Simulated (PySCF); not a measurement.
**How long do these jobs take?**

Single jobs in PySCF with density fitting, those on clusters of several parts including the runs of the parts alone, on shared hosts, each launched as `OMP_NUM_THREADS=1 python cluster_run.py task.json out`; times are rough.

| system (of a reaction: its main species) | parts or species | job | basis functions | threads × CPU | wall time | peak memory (GiB) |
| --- | --- | --- | --- | --- | --- | --- |
| Si2BH5F | 1 | EPR g and hyperfine tensors, BHandHLYP/IGLO-III on B F Si, pcH-1 on H | 208 | 1 × Arm Neoverse N1 | 51 s | 0.65 |
| SiGe3H9O3F | 1 | core levels, SCAN, 3 core holes | 242 | 1 × Arm Neoverse N1 | 97 s | 0.97 |
| CH4O2Zn | 3 | reaction energy, PBE0-D3(BJ)/def2-TZVPD | 204 | 1 × Arm Neoverse N1 | 20 s | 0.64 |
| alane and dinitrogen | 2 | core levels, SCAN, 3 core holes | 103 | 1 × Arm Neoverse N1 | 22 s | 0.55 |
| Si2H5N | 1 | EPR g and hyperfine tensors, BHandHLYP/IGLO-III on N Si, pcH-1 on H | 173 | 1 × Arm Neoverse N1 | 35 s | 0.56 |

```
system (of a reaction: its main species)  parts or species                                                                                  job  basis functions        threads × CPU
                                GaH2ClO2                 4                                              reaction energy, PBE0-D3(BJ)/def2-TZVPD              198  1 × Arm Neoverse N1
           C5H5ClO and carbonyl fluoride                 2                           NMR shieldings, PBE0/pcSseg-1, charges and field gradients              219  1 × Arm Neoverse N1
         chlorine monofluoride and water                 2  CCSD(T) and MP2 interaction energies, CCSD(T) in aug-cc-pVDZ, MP2 up to aug-cc-pVQZ              336  1 × Arm Neoverse N1
```

Problem. Estimate wall time and peak memory of the jobs in the second table.

Solution. GaH2ClO2, reaction energy: 19 s, 0.62 GiB; C5H5ClO and carbonyl fluoride, NMR shieldings: 110 s, 0.94 GiB; chlorine monofluoride and water, CCSD(T) and MP2 interaction energies: 96 s, 0.83 GiB.
